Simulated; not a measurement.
A structure relaxed at PBE0-D4/def2-TZVP, charge 0, multiplicity 1:

| atom | x (Å) | y (Å) | z (Å) |
| --- | --- | --- | --- |
| C1 | -0.101 | 1.213 | -1.568 |
| C2 | -0.538 | 0.015 | -0.745 |
| C3 | 0.031 | -0.007 | 0.676 |
| C4 | -0.520 | -1.183 | 1.460 |
| N5 | 1.486 | -0.037 | 0.753 |
| H6 | 0.982 | 1.226 | -1.721 |
| H7 | -0.564 | 1.206 | -2.557 |
| H8 | -0.380 | 2.151 | -1.079 |
| H9 | -0.245 | -0.914 | -1.251 |
| H10 | -1.632 | -0.002 | -0.682 |
| H11 | -0.285 | 0.917 | 1.176 |
| H12 | -0.215 | -2.129 | 0.998 |
| H13 | -1.611 | -1.165 | 1.487 |
| H14 | -0.142 | -1.172 | 2.484 |
| H15 | 1.841 | -0.873 | 0.300 |
| H16 | 1.892 | 0.755 | 0.270 |

Q: Give its formula and SMILES.

A: C4H11N, `CCC(C)N`.

Q: Point group (tolerance 0.08 Å, 0.16 Å for H)?

A: C1.

Q: Summarise the bond lengths by kind.

A: 3 × C–C 1.517 to 1.530 Å; 9 × C–H 1.091 to 1.098 Å; 1 × C–N 1.457 Å; 2 × H–N 1.012 to 1.015 Å.

Results of the Gaussian-basis code of the program.

Wall times of runs on this molecule (16 atoms): PBE0-D4/def2-TZVP relaxation, 31 s; PBE0-D4/def2-TZVP vibrational analysis, 4 min. They ran on 4 threads of Intel Xeon Platinum 8375C. The hosts were shared, so the times are rough. The program was a development build.
